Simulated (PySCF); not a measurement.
**Structure elucidation problem**

Molecular formula: C₄H₉NO. Simulated spectra:

1H NMR (500 MHz, computed): δ 4.45 (br, 1H), 4.24 (br, 1H), 1.78 (sept, J = 7.7 Hz, 1H), 1.08 (d, J = 7.7 Hz, 6H).

13C{1H} NMR (computed): δ 176.6 (C), 36.0 (CH), 21.3 (CH3, 2C).

- GIAO PBE0/pcSseg-1 shieldings
- B3LYP/pcJ-1 coupling constants (spin–dipole term only in couplings to heteroatoms)
- geometry from PBE0-D3(BJ)/def2-SVP
- program: PySCF 2.14.0 with density-fitted response routines
- one conformer, relativity neglected, no solvent model, fast rotation and ring inversion assumed for equivalent nuclei

Chemical shifts δ = σref − σ; 1H (31.27 ppm), 13C (184.41 ppm) against TMS, all at this level.

Question: Propose a structure and justify it.

Answer: 
The formula gives 1 degree of unsaturation (no ring in the answer). 3 carbon signals for 4 carbons: some carbons are equivalent by symmetry or fast rotation. Carbon types of the structure: 1 × C, 1 × CH, 2 × CH3, leaving 2 H on heteroatoms. δC 176.6: amide carbonyl carbon; lone-pair donation from the attached heteroatom keeps it upfield of a ketone carbonyl. δC 36.0: sp3 CH α to a carbonyl; the adjacent C=O deshields it moderately. δC 21.3: methyl carbon; aliphatic region, no heteroatom directly attached. δH 4.45, 4.24: hydrogen on an amide-type nitrogen; exchangeable, gas-phase position. δH 1.78: hydrogen on an sp3 CH α to a carbonyl; α to C=O. δH 1.08: hydrogen on a methyl carbon. The protons at 1.08 and 1.78 share a coupling of 7.7 Hz (vicinal).

The compound is SMILES CC(C)C(N)=O.

This is the structure that produced the data.

The OH or NH signal is concentration- and solvent-dependent in practice; the value given is the gas-phase one. The two substituents on the amide-type nitrogen aren't averaged: C–N rotation is slow on the NMR time scale. Splittings below 1 Hz are ignored in the labels, and close J values are merged. Unscaled 3J(H,H) at this level run about 9 % above measured values. Shifts are as computed. Against solution values, carbons near 30 ppm lie about +2 ppm off and those near 130 ppm about +4 ppm. Of 246 compounds with measured shifts, 49 miss one by over three times the rms of a fit or turn the order of signals round; such compounds aren't used in these exercises. Hydrogen bonding in solution deshields acid and N–H amide carbonyl carbons by as much as 10 ppm beyond these values.

Wall time of the runs with 15 atoms in the input: PBE0/pcSseg-1 NMR shielding, 15 s; B3LYP/pcJ-1 indirect spin-spin coupling, 27 s. They ran on one thread of Intel Xeon at 2.3 GHz. This isn't a like-for-like benchmark. The hosts were shared, so the times are rough.
